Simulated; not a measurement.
Wall time of one geometry of benzene (C$_{6}$H$_{6}$) on 94 threads on AMD EPYC 9R45. Gaussian bases, the program's default integral fits, an otherwise idle machine; small jobs can leave threads idle. Runs that failed, didn't converge or took under half a second are not listed.

```
level/basis         basis functions          asked for    time
------------------  ---------------  -----------------  ------
r2SCAN/def2-TZVPD               276  energy and forces  0.57 s
PBE0/def2-TZVP                  222  energy and forces  0.68 s
CCSD/cc-pVDZ                    114             energy  0.72 s
B2PLYP/def2-TZVPD               276             energy  0.73 s
RPA@PBE/cc-pVTZ                 264             energy  0.73 s
HF/def2-TZVPD                   276  energy and forces  0.79 s
CCSD(T)/cc-pVDZ                 114             energy  0.80 s
B3LYP/def2-TZVPD                276  energy and forces  0.89 s
PBE0/def2-TZVPD                 276  energy and forces  0.89 s
HSE06/def2-TZVPD                276  energy and forces   1.0 s
wB97X-V/def2-TZVPD              276  energy and forces   1.2 s
wB97M-V/def2-TZVPD              276  energy and forces   1.3 s
PBE0/cc-pVQZ                    510  energy and forces   1.5 s
CCSD/cc-pVTZ                    264             energy   2.4 s
CCSD(T)/cc-pVTZ                 264             energy   5.2 s
CCSD(T)/cc-pVQZ                 510             energy    63 s
```
